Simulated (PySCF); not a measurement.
Input for PySCF: D3(BJ) and D4 dispersion corrections on CH3NO (SMILES NC=O).

```python
from pyscf import gto
from pyscf.dispersion import dftd3, dftd4

mol = gto.M(
    atom='''
    N     1.16941888    0.64135302    3.67246785
    C     0.04556373   -0.03907228    3.99663759
    O    -0.70189998   -0.56438662    3.20045922
    H     1.42816413    0.73529032    2.70266505
    H     1.74862168    1.05608480    4.38050412
    H    -0.13211738   -0.07220704    5.08666275
    ''',
    basis='def2-svp',
    charge=0, spin=0, verbose=0, max_memory=1800)
d3, d4 = {}, {}
for xc in ['hf', 'pbe', 'blyp', 'revpbe', 'tpss', 'r2scan', 'b3lyp', 'pbe0', 'bhlyp', 'camb3lyp', 'b2plyp']:
    d3[xc] = float(dftd3.DFTD3Dispersion(mol, xc=xc, version='d3bj', atm=False).get_dispersion()['energy'])
    print(f'D3(BJ) {xc:10s} {d3[xc]:14.8f} Eh')
for xc in ['hf', 'pbe', 'blyp', 'revpbe', 'tpss', 'r2scan', 'b3lyp', 'pbe0', 'bhlyp', 'camb3lyp', 'b2plyp']:
    d4[xc] = float(dftd4.DFTD4Dispersion(mol, xc={'camb3lyp': 'cam-b3lyp'}.get(xc, xc), atm=True).get_dispersion()['energy'])
    print(f'D4     {xc:10s} {d4[xc]:14.8f} Eh')
```

The log:

```
D3(BJ) hf            -0.02563622 Eh
D3(BJ) pbe           -0.00257055 Eh
D3(BJ) blyp          -0.00534320 Eh
D3(BJ) revpbe        -0.00711827 Eh
D3(BJ) tpss          -0.00311573 Eh
D3(BJ) r2scan        -0.00063961 Eh
D3(BJ) b3lyp         -0.00430277 Eh
D3(BJ) pbe0          -0.00208157 Eh
D3(BJ) bhlyp         -0.00320011 Eh
D3(BJ) camb3lyp      -0.00171032 Eh
D3(BJ) b2plyp        -0.00185580 Eh
D4     hf            -0.00970192 Eh
D4     pbe           -0.00220284 Eh
D4     blyp          -0.00518590 Eh
D4     revpbe        -0.00888212 Eh
D4     tpss          -0.00300282 Eh
D4     r2scan        -0.00051714 Eh
D4     b3lyp         -0.00354119 Eh
D4     pbe0          -0.00179348 Eh
D4     bhlyp         -0.00229383 Eh
D4     camb3lyp      -0.00175308 Eh
D4     b2plyp        -0.00151655 Eh
```

The run finished.

Cost: about 0.03 core-seconds (a rough figure).
